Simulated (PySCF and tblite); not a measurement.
4 constitutional isomers of C5H12O:

```tsv
isomer	SMILES
A	[CH3:1][O:2][C:3]([CH3:4])([CH3:5])[CH3:6]
B	[CH3:1][CH2:2][O:3][CH:4]([CH3:5])[CH3:6]
C	[CH3:1][CH2:2][C:3]([CH3:4])([CH3:5])[OH:6]
D	[CH3:1][C:2]([CH3:3])([CH3:4])[CH2:5][OH:6]
```

Measured ¹³C shifts of one of them (ppm against TMS, one entry a carbon; solvent not stated per compound (mostly CDCl3 or CCl4); Pretsch, Buehlmann, Badertscher, Structure Determination of Organic Compounds, 4th ed. (2009)): 72.7, 49.4, 27, 27, 27.

Each isomer is a Boltzmann average at 298.15 K over at most 6 conformers: GFN2-xTB geometries, energies PBE0/def2-SVP (IEF-PCM, chloroform) (D3(BJ) added where defined), GIAO shieldings KT3/pcSseg-1 (IEF-PCM, chloroform), GFN2-xTB thermal terms. Programs: PySCF with density fitting and tblite.

Computed shifts in falling order:

```tsv
carbon	measured	A	B	C	D
1	72.7	76.3	77.1	73.7	77.8
2	49.4	52.2	68.8	40.8	37.1
3	27	27.8	23.8	29.6	26.5
4	27	27.8	23.8	29.6	26.5
5	27	27.8	18.8	11.0	26.5
```

Q: Which structure fits the measured spectrum?

A: After a straight-line fit of each column to the measured values (slope held to 0.85 to 1.15; an offset alone for few or close values), with errors scored by one-sided Student-t tails (width 1.5 ppm, 10 degrees of freedom):

```json
{"isomer": "A", "slope": "1.000", "mean error (ppm)": "1.14", "largest error": "1.8", "P (%)": "100.0"}
{"isomer": "B", "slope": "1.000", "mean error (ppm)": "8.04", "largest error": "17.6", "P (%)": "0.0"}
{"isomer": "C", "slope": "1.000", "mean error (ppm)": "6.90", "largest error": "12.3", "P (%)": "0.0"}
{"isomer": "D", "slope": "1.000", "mean error (ppm)": "4.21", "largest error": "10.5", "P (%)": "0.0"}
```

The score favours A, which is the compound measured. Its computed assignment: ¹H (against TMS): 3.57 (H1, 3H), 1.24 (H4/H5/H6, 9H). ¹³C (against TMS): 76.3 (C3), 52.2 (C1), 27.8 (C4/C5/C6).

Shifts are unscaled: against experiment ¹³C can be off by 15 ppm or more and ¹H by 0.8 ppm. The search found a single conformer for at least one isomer; other rotamers may be missing. A force-field rotamer fell away at GFN2-xTB, so the set may lack it.

Timing: the calculation behind this (18 atoms in its input) took 8.5 min of wall time on one thread of Arm Neoverse N1, with a peak memory of 0.98 GiB. The host was shared with other jobs.
